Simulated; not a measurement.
B20 (FeSi-type) FeSi: cohesive energy by level of theory

No measured value is used here.

```
level (code)     value (eV/atom)  cell (Å³/atom)
---------------  ---------------  --------------
LDA                 [?]           10.42
PBE                5.25           11.00
r²SCAN             4.94           10.67
PBE0               4.02           10.50
```

Q: Some entries are withheld; supply them.

A: 
- LDA, value (eV/atom): 6.58

PBE0: the free atom's electronic state is in doubt. Each level is taken at its own relaxed cell. Cutoffs and k meshes differ between the levels. The program's density-functional and Hartree–Fock values are scalar-relativistic unless marked +SOC, with PAW data made under PBE.
